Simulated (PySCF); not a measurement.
**C5H10O: core ionisation energies**

Species: C5H10O.
Bonds: C1–C2 (double), C2–O3, O3–C4, C4–C5, C4–C6. Hydrogens: H7, H8 on C1; H9 on C2; H10 on C4; H11, H12, H13 on C5; H14, H15, H16 on C6.

Method: delta-SCF UKS SCAN, pcX-2 on the ionised atom, pcseg-1 elsewhere, spin-free X2C in PySCF 2.14.0. Vertical ΔSCF values, vacuum level as zero.

Task: What binding energy does each computed site have?

Result: 
```json
{"atom(s)": "C1", "environment": "terminal =CH2 carbon", "level": "C 1s", "binding energy (eV)": "289.72", "above the level's lowest (eV)": "0.00", "count": "1"}
{"atom(s)": "C2", "environment": "vinylic carbon bearing oxygen", "level": "C 1s", "binding energy (eV)": "291.94", "above the level's lowest (eV)": "+2.22", "count": "1"}
{"atom(s)": "O3", "environment": "ether oxygen", "level": "O 1s", "binding energy (eV)": "538.68", "above the level's lowest (eV)": "0.00", "count": "1"}
{"atom(s)": "C4", "environment": "sp3 carbon bound to oxygen", "level": "C 1s", "binding energy (eV)": "292.25", "above the level's lowest (eV)": "+2.53", "count": "1"}
{"atom(s)": "C5/C6", "environment": "methyl carbon", "level": "C 1s", "binding energy (eV)": "290.72", "above the level's lowest (eV)": "+1.00", "count": "2"}
```

Lowest listed C 1s: C1, bonded to C (double bond) and 2 H. Highest, 2.53 eV above it: C4, bonded to O, 2 C and H. The widest gap between neighbouring values is 1.22 eV, between 290.72 and 291.94 eV.

Task: What is the longest wavelength that can ionise O 1s of O3 vertically?

Result: λ = hc/E = 12398.42 eV Å / 538.68 eV = 23.016 Å.

Task: Which photon energy gives electrons from O 1s of O3 a kinetic energy of 150 eV, and what is their de Broglie wavelength?

Result: hν = 538.68 + 150 = 688.68 eV, recoil neglected; λ = 12.264 Å/√(E/eV) = 1.00 Å.

Topologically equivalent atoms share the value of their first member; where this conformer doesn't relate them by symmetry, their own values could differ. Spin contamination (⟨S²⟩ against 0.75 for a pure doublet) is marked for C 1s of C2 (0.86), which makes this value less certain. The structure is a single PBE0-D3(BJ)/def2-SVP conformer in the gas phase; no vibrational or solvent corrections.

The run took 32 s on one thread, x86-64 server (shared host).

Conformer computed: `[CH2:1]=[CH:2][O:3][CH:4]([CH3:5])[CH3:6]`: C1–C2–O3–C4 1°, C2–O3–C4–C5 -158°.
